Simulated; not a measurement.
## How the smallest direct gap on the k points sampled of cubic perovskite BaSnO3 moves with the method

No measured value is used here.

```json
[
 {"level (code)": "LDA", "value (eV)": "1.32", "cell (Å³/atom)": "13.95"},
 {"level (code)": "PBE", "value (eV)": "1.49", "cell (Å³/atom)": "13.95"},
 {"level (code)": "PBE+SOC", "value (eV)": "1.44", "cell (Å³/atom)": "13.95"},
 {"level (code)": "PBEsol+SOC", "value (eV)": "1.35", "cell (Å³/atom)": "13.95"},
 {"level (code)": "revPBE", "value (eV)": "0.79", "cell (Å³/atom)": "14.87"},
 {"level (code)": "PBE-D4", "value (eV)": "1.19", "cell (Å³/atom)": "14.29"},
 {"level (code)": "PBEsol-D3(BJ)", "value (eV)": "1.58", "cell (Å³/atom)": "13.74"},
 {"level (code)": "r²SCAN", "value (eV)": "2.18", "cell (Å³/atom)": "13.95"},
 {"level (code)": "r²SCAN-D4", "value (eV)": "2.12", "cell (Å³/atom)": "14.01"},
 {"level (code)": "r²SCAN+rVV10", "value (eV)": "2.15", "cell (Å³/atom)": "13.97"},
 {"level (code)": "dielectric-dependent PBE hybrid", "value (eV)": "3.40", "cell (Å³/atom)": "13.95"},
 {"level (code)": "Hartree–Fock", "value (eV)": "12.06", "cell (Å³/atom)": "13.95"}
]
```

At these levels the smallest gap is indirect and lower: LDA 0.83, PBE 1.01, PBE+SOC 1.01, PBEsol+SOC 0.91, revPBE 0.30, PBE-D4 0.70, PBEsol-D3(BJ) 1.10, r²SCAN 1.71, r²SCAN-D4 1.65, r²SCAN+rVV10 1.68, dielectric-dependent PBE hybrid 2.96, Hartree–Fock 11.53 eV. Computed values are for a static lattice. Levels without +SOC have no spin–orbit coupling; where heavier elements are present it shifts gaps, mostly down, and can invert bands.  Values are at the measured cell; revPBE at the level's own relaxed cell; PBE-D4 at the level's own equilibrium cell; PBEsol-D3(BJ) at the level's own equilibrium cell; r²SCAN-D4 at the level's own relaxed cell; r²SCAN+rVV10 at the level's own relaxed cell. Cutoffs and k meshes differ between the levels. The program's density-functional and Hartree–Fock values are scalar-relativistic unless marked +SOC, with PAW data made under PBE.

The program is a quantum-chemistry and plane-wave code.
